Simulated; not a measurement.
System: O$_{3}$, charge 0, singlet. O3 (ozone, SMILES O=[O+][O-]).
B3LYP-D3(BJ)/def2-TZVP minimum from the program:
```
O
O 1 1.2535
O 1 1.2535 2 118.30
```
Charge 0, spin multiplicity 1.

Total energies in cc-pVTZ, 18 correlated electrons, 3 frozen orbitals. UHF or UKS for unpaired electrons; spin-orbit terms are left out. Correlated methods leave the cores frozen. No relativity. The T1 diagnostic of O3 (O=[O+][O-], singlet) reaches 0.026 in the sets run. The restricted determinant of O3 (O=[O+][O-], singlet) is unstable towards broken spin symmetry in at least one set run.

```
method    program  energy (Eh)  minus CCSDT(Q) (mEh)
--------  -------  -----------  --------------------
HF        unnamed   -224.34683                790.94
MP2       unnamed   -225.11719                 20.58
CCSD      unnamed   -225.08658                 51.20
CCSD(T)   unnamed   -225.13183                  5.94
CCSDT(Q)  unnamed   -225.13777                  0.00
```
